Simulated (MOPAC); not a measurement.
**C2HClF2 (SMILES FC(F)=CCl): PM6-DH+**

Aim: the adiabatic ionisation energy of C2HClF2 at PM6-DH+, from 2 runs. 

Program for the calculation: MOPAC 23.2.5.

10 further runs of the same task are left out: 10 set aside as unsound or not needed.

## Step 1: The system as given

The species is C2HClF2 (6 atoms), meant as a singlet with charge 0. As SMILES, `FC(F)=CCl`. All atoms were displaced at random from a relaxed shape. The run starts from this shape.

Bond lengths: F1–C2 1.331 Å, C2–F3 1.312 Å, C2–C4 1.346 Å, C4–Cl5 1.690 Å, C4–H6 1.092 Å. Angles: F1–C2–F3 111.6°, F1–C2–C4 121.5°, F3–C2–C4 126.9°, C2–C4–Cl5 122.8°, C2–C4–H6 119.9°, Cl5–C4–H6 117.3°.

## Step 2: A structure relaxation at PM6-DH+

input.mop reads:

```
GRADIENTS DISP EF GNORM=0.01 PRECISE CHARGE=0 CYCLES=300 PM6-DH+ AUX(PRECISION=9) THREADS=1
C2HClF2, PM6-DH+

F      0.910820    -0.795337     1.358855
C      0.273761    -0.578152     0.210108
F      0.201706    -1.669006    -0.516148
C     -0.228002     0.631782    -0.097606
Cl    -1.037707     0.945246    -1.547166
H     -0.107309     1.464008     0.598750
```

The run is started by

```sh
mopac input.mop
```

input.out:

```text
MOPAC v23.2.5
PM6-DH+ CALCULATION RESULTS
[...]
 *  GNORM      - EXIT WHEN GRADIENT NORM DROPS BELOW 0.010
[...]
           Empirical Formula: C2 H F2 Cl  =     6 atoms
      MOLECULAR POINT GROUP   :   Cs
[...]
 CYCLE:     1 TIME:   0.000 TIME LEFT:  2.00D  GRAD.:    41.192 HEAT: -87.90601
[...]
 CYCLE:    21 TIME:   0.000 TIME LEFT:  2.00D  GRAD.:     0.008 HEAT: -89.31011
[...]
     SCF FIELD WAS ACHIEVED
[...]
                              SUM =        -89.31011 KCAL/MOL = FINAL HEAT OF FORMATION
          TOTAL ENERGY            =      -1454.71413 EV
          ELECTRONIC ENERGY       =      -3580.26533 EV
          CORE-CORE REPULSION     =       2125.55120 EV
          COSMO AREA              =        106.46 SQUARE ANGSTROMS
          COSMO VOLUME            =         90.88 CUBIC ANGSTROMS
          GRADIENT NORM           =          0.00831          =       0.00339 PER ATOM
          IONIZATION POTENTIAL    =         10.269963 EV
          HOMO LUMO ENERGIES (EV) =        -10.270 -0.221
          NO. OF FILLED LEVELS    =         15
          MOLECULAR WEIGHT        =         98.4797         POINT GROUP:  Cs
[...]
                             CARTESIAN COORDINATES
   1    F        0.914822219    -0.867848370     1.331688034
   2    C        0.268279211    -0.531617362     0.234579874
   3    F        0.189364652    -1.610486421    -0.514948482
   4    C       -0.218233554     0.670227029    -0.069179673
   5   Cl       -1.028568237     0.891519398    -1.554003880
   6    H       -0.140102456     1.550043174     0.569435961
           Empirical Formula: C2 H F2 Cl  =     6 atoms
      MOLECULAR POINT GROUP   :   Cs
[...]
              NET ATOMIC CHARGES AND DIPOLE CONTRIBUTIONS
  ATOM NO.   TYPE          CHARGE      No. of ELECS.   s-Pop       p-Pop       d-Pop
    1          F          -0.115170        7.1152     1.96841     5.14676
    2          C           0.313833        3.6862     1.12666     2.55950
    3          F          -0.111037        7.1110     1.96821     5.14283
    4          C          -0.305457        4.3055     1.12028     3.18518
    5         Cl          -0.000385        7.0004     1.98810     5.00549     0.00680
    6          H           0.218216        0.7818     0.78178
 DIPOLE           X         Y         Z       TOTAL
 POINT-CHG.    -0.027     1.177     0.593     1.318
 HYBRID         0.091    -0.364    -0.021     0.376
 SUM            0.063     0.813     0.572     0.996
[...]
 * JOB ENDED NORMALLY *
[...]
```

Run time: 0.13 s. Hardware: 1 thread of Arm Neoverse N1, shared host.

Steps, from the record of the run:

```tsv
step	energy from the first frame kept (eV)	largest force (eV/Å)
0	0.0000	1.0152
1	-0.0174	0.6617
2	-0.0285	0.6198
3	-0.0390	0.7411
4	-0.0425	0.4864
5	-0.0486	0.2573
6	-0.0525	0.2849
7	-0.0549	0.3073
8	-0.0580	0.1547
9	-0.0597	0.0631
10	-0.0607	0.0630
11	-0.0608	0.0282
12	-0.0608	0.0094
13	-0.0608	0.0100
14	-0.0608	0.0213
15	-0.0609	0.0224
16	-0.0609	0.0106
17	-0.0609	0.0046
18	-0.0609	0.0016
19	-0.0609	0.0011
20	-0.0609	0.0003
```

After the run. Bond lengths: F1–C2 1.317 Å, C2–F3 1.316 Å, C2–C4 1.332 Å, C4–Cl5 1.706 Å, C4–H6 1.090 Å. Angles: F1–C2–F3 107.1°, F1–C2–C4 126.9°, F3–C2–C4 126.0°, C2–C4–Cl5 119.3°, C2–C4–H6 124.7°, Cl5–C4–H6 116.1°.

## Step 3: The doublet cation: a geometry optimisation at PM6-DH+

calc.mop reads:

```
PM6-DH+ DISP CHARGE=1 CYCLES=300 DOUBLET UHF GNORM=0.05 AUX(PRECISION=6) T=10M THREADS=1
C2HClF2

F 0.914822 1 -0.867848 1 1.331688 1
C 0.268279 1 -0.531617 1 0.234580 1
F 0.189365 1 -1.610486 1 -0.514948 1
C -0.218234 1 0.670227 1 -0.069180 1
Cl -1.028568 1 0.891519 1 -1.554004 1
H -0.140102 1 1.550043 1 0.569436 1
```

The run is started by

```sh
mopac calc.mop
```

calc.out:

```text
MOPAC v23.2.5
PM6-DH+ CALCULATION RESULTS
[...]
 *  GNORM      - EXIT WHEN GRADIENT NORM DROPS BELOW 0.050
[...]
           Empirical Formula: C2 H F2 Cl  =     6 atoms
      MOLECULAR POINT GROUP   :   Cs
[...]
 CYCLE:     1 TIME:   0.008 TIME LEFT: 10.00M  GRAD.:   170.980 HEAT:  140.9029
[...]
 CYCLE:    22 TIME:   0.000 TIME LEFT: 10.00M  GRAD.:     0.042 HEAT:  134.4214
[...]
     SCF FIELD WAS ACHIEVED
[...]
                              SUM =        134.42139 KCAL/MOL = FINAL HEAT OF FORMATION
          TOTAL ENERGY            =      -1445.01197 EV
          ELECTRONIC ENERGY       =      -3578.90958 EV
          CORE-CORE REPULSION     =       2133.89761 EV
          COSMO AREA              =        105.87 SQUARE ANGSTROMS
          COSMO VOLUME            =         90.24 CUBIC ANGSTROMS
          GRADIENT NORM           =          0.04152          =       0.01695 PER ATOM
          IONIZATION POTENTIAL    =         16.503770 EV
          ALPHA SOMO LUMO (EV)    =        -16.504 -7.229
          BETA  SOMO LUMO (EV)    =        -17.048 -9.088
          NO. OF ALPHA ELECTRONS  =         15
          NO. OF BETA  ELECTRONS  =         14
          MOLECULAR WEIGHT        =         98.4797         POINT GROUP:  Cs
[...]
                             CARTESIAN COORDINATES
   1    F        0.905740668    -0.841136377     1.326028287
   2    C        0.277759000    -0.569584187     0.232862388
   3    F        0.194338255    -1.624391067    -0.511036345
   4    C       -0.250254402     0.679174955    -0.125373351
   5   Cl       -1.013954529     0.901282708    -1.521940993
   6    H       -0.131125574     1.536711568     0.586777402
           Empirical Formula: C2 H F2 Cl  =     6 atoms
      MOLECULAR POINT GROUP   :   Cs
[...]
              NET ATOMIC CHARGES AND DIPOLE CONTRIBUTIONS
  ATOM NO.   TYPE          CHARGE      No. of ELECS.   s-Pop       p-Pop       d-Pop
    1          F           0.012980        6.9870     1.96848     5.01854
    2          C           0.526996        3.4730     1.18271     2.29029
    3          F          -0.011931        7.0119     1.96836     5.04357
    4          C          -0.342360        4.3424     1.16488     3.17748
    5         Cl           0.529741        6.4703     1.98536     4.47603     0.00887
    6          H           0.284575        0.7154     0.71543
 DIPOLE           X         Y         Z       TOTAL
 POINT-CHG.    -0.875     2.462    -0.378     2.640
 HYBRID         0.081    -0.354    -0.035     0.365
 SUM           -0.794     2.108    -0.413     2.290
[...]
                    (S**2)  =    0.757110
[...]
 * JOB ENDED NORMALLY *
[...]
```

Run time: 0.14 s. Hardware: 1 thread of Arm Neoverse N1, shared host.

Step by step:

```tsv
step	energy from the first frame kept (eV)	largest force (eV/Å)
0	0.0000	5.0418
1	-0.2122	2.9087
2	-0.2492	1.3983
3	-0.2521	1.5531
4	-0.2731	0.6013
5	-0.2772	0.4650
6	-0.2797	0.0917
7	-0.2797	0.1722
8	-0.2804	0.0620
9	-0.2807	0.0413
10	-0.2810	0.0340
11	-0.2810	0.0200
12	-0.2810	0.0086
13	-0.2811	0.0073
14	-0.2811	0.0024
15	-0.2811	0.0017
16	-0.2811	0.0021
17	-0.2811	0.0119
18	-0.2811	0.0029
19	-0.2811	0.0027
20	-0.2811	0.0017
21	-0.2811	0.0012
```

After the run. Bond lengths: F1–C2 1.290 Å, C2–F3 1.293 Å, C2–C4 1.402 Å, C4–Cl5 1.607 Å, C4–H6 1.121 Å. Angles: F1–C2–F3 110.3°, F1–C2–C4 126.0°, F3–C2–C4 123.7°, C2–C4–Cl5 121.6°, C2–C4–H6 118.6°, Cl5–C4–H6 119.8°.

## Step 4: Summary of results

Level: PM6-DH+.

| quantity | value |
| --- | --- |
| run 1, PM6-DH+: total energy at the end | -53.45976 Eh |
| run 1, PM6-DH+: dipole moment | 1.00 D |
| run 1, PM6-DH+: HOMO energy | -10.27 eV |
| run 1, PM6-DH+: LUMO energy | -0.22 eV |
| run 1, PM6-DH+: HOMO–LUMO gap | 10.05 eV |
| run 1, PM6-DH+: dispersion energy | -0.88 kJ/mol |
| run 1, PM6-DH+: heat of formation | -89.3 kcal/mol |
| doublet cation: total energy at the end | -53.10321 Eh |
| doublet cation: HOMO energy (over α and β) | -16.50 eV |
| doublet cation: LUMO energy (over α and β) | -9.09 eV |
| doublet cation: dispersion energy | -0.91 kJ/mol |
| doublet cation: heat of formation | 134.4 kcal/mol |
| doublet cation: ⟨S²⟩ | 0.757 |
| adiabatic ionisation energy (to the doublet cation, no zero-point term) | 9.702 eV |

**Reading.** The adiabatic ionisation energy (to the doublet cation, no zero-point term) is 9.70 eV (224 kcal/mol). The optimisation (run 1, PM6-DH+) took 20 steps and changed the energy by -0.061 eV. The optimisation (doublet cation) took 21 steps and changed the energy by -0.281 eV.
